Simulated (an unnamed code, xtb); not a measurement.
One start relaxed at several levels (xtb for GFN2-xTB, else the unnamed code in def2-TZVP; correlated levels with the program's default frozen cores; the unnamed code runs restricted): acetylene (intended: SMILES C#C), all coordinates scaled by 0.88.

```xyz
4

C     -0.0905    -0.4717     0.2126
C      0.0742     0.4696    -0.2235
H     -0.2452    -1.2744     0.6448
H      0.2615     1.2766    -0.6339
```
Charge 0, spin multiplicity 1.

Bonds are judged by distance (1.2 times the sum of covalent radii, 1.32 for bridging hydrogen, 1.5 where pieces are held stiffly; atoms across a flat four-ring of two O, N, S or halogen bridges, and doubly bridged s-block atoms, are not joined).

```tsv
level	first stationary point	lowering from it (kcal/mol)	final structure	point group	C–C bonds (Å)	C–H bonds (Å)	lowest mode (cm⁻¹)	rough cost (core-s, shared machine)
GFN2-xTB	minimum	0.0	same bonds	D∞h	1.194	1.050	492	-
HF	minimum	0.0	same bonds	D∞h	1.180	1.055	797	7
MP2	minimum	0.0	same bonds	D∞h	1.212	1.064	563	20
CCSD(T)	minimum	0.0	same bonds	D∞h	1.210	1.066	557	80
```
